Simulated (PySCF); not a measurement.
Species: C4H4N (doublet state).
Structure used (GFN2-xTB), in Å, numbered top down from 1:
```
atom  x, y, z in Å
N1     2.6015   -0.8611   -0.0840
C2     1.6019   -0.3392    0.1107
C3     0.3576    0.3123    0.3418
C4    -0.8466   -0.4899    0.6165
C5    -0.7443    0.1069   -0.7035
H6     0.4794    1.2834    0.8206
H7    -1.5705   -0.4259    1.3981
H8    -1.3785    0.9440   -0.9801
H9    -0.4870   -0.5244   -1.5451
```

As a line formula: `C([C@@H]1[CH]C1)#N` [radical].

Computed with UKS B3LYP, pcH-1 on C H N, non-relativistic, mean-field spin-orbit, GIAO (PySCF). Isolated species at its GFN2-xTB geometry, gas phase. Couplings are sensitive to structure, and on GFN2-xTB geometries they can be far from those on DFT ones. Stability of the SCF solution: not tested.

Principal values of hyperfine tensors in MHz (contact and dipolar terms together), for some of the nuclei:

```json
{"atom": "C4", "isotope": "13C", "A1": "213.38", "A2": "218.17", "A3": "444.64"}
{"atom": "H9", "isotope": "1H", "A1": "92.26", "A2": "94.56", "A3": "109.53"}
{"atom": "H8", "isotope": "1H", "A1": "64.66", "A2": "67.35", "A3": "77.08"}
{"atom": "H6", "isotope": "1H", "A1": "42.83", "A2": "46.37", "A3": "55.98"}
{"atom": "C2", "isotope": "13C", "A1": "45.65", "A2": "46.18", "A3": "53.02"}
{"atom": "C3", "isotope": "13C", "A1": "-24.77", "A2": "-21.71", "A3": "-15.86"}
{"atom": "H7", "isotope": "1H", "A1": "-50.95", "A2": "-20.55", "A3": "22.95"}
{"atom": "N1", "isotope": "14N", "A1": "-0.94", "A2": "0.02", "A3": "0.99"}
```

Problem. Give the isotropic coupling of each nucleus in MHz and in mT (g = 2.0026), and the anisotropic part.

Solution. a_iso is a third of the trace, T = A − a_iso, and a(mT) = a(MHz)/(g × 13.996).

```csv
atom,a_iso (MHz),a_iso (mT),T1,T2,T3
C4,292.06,10.420,-78.68,-73.90,152.57
H9,98.78,3.524,-6.52,-4.23,10.75
H8,69.70,2.487,-5.04,-2.35,7.38
H6,48.39,1.726,-5.56,-2.03,7.59
C2,48.29,1.723,-2.63,-2.10,4.74
C3,-20.78,-0.741,-3.99,-0.93,4.92
H7,-16.18,-0.577,-34.76,-4.37,39.13
N1,0.02,0.001,-0.96,-0.01,0.97
```

Problem. What spin density at the nucleus of H6 lies behind its contact coupling (g_N = 5.58569)?

Solution. a_FC = 800.24 MHz bohr³ × g_N × ρ(0)/(2S). With a_FC = 48.39 MHz and 2S = 1, ρ(0) = 0.01083 bohr⁻³. In magnitude that is 3.4 % of the 1/π = 0.318 of a free hydrogen atom.

Problem. C5 (13C, g_N = 1.40482) isn't in the table. Its spin density at the nucleus is -0.01838 bohr⁻³. What is its contact coupling?

Solution. By the same relation, a_FC = -20.7 MHz. Its full tensor has the principal values -25.53, -20.61, -15.85 MHz.

Problem. Name the largest traceless tensor T of the table and describe it.

Solution. C4: -78.7, -73.9, 152.6 MHz, nearly axial, close to the ratio −1:−1:+2, the form that spin in one p orbital centred on that nucleus gives.

Problem. In a single crystal, with the field along each principal axis of the tensor of H9 in turn, what first-order splitting does this nucleus give (isotropic g, quadrupole terms neglected)?

Solution. 2 lines (I = 1/2), spaced by |A_i|/(g × 13.996): 3.29, 3.37, 3.91 mT along the axes of A1, A2 and A3.

Time: 20 s wall (with the writing of density and orbital grids); peak memory 0.57 GiB. Hardware: one thread, Arm Neoverse V1 (aarch64) (shared host).
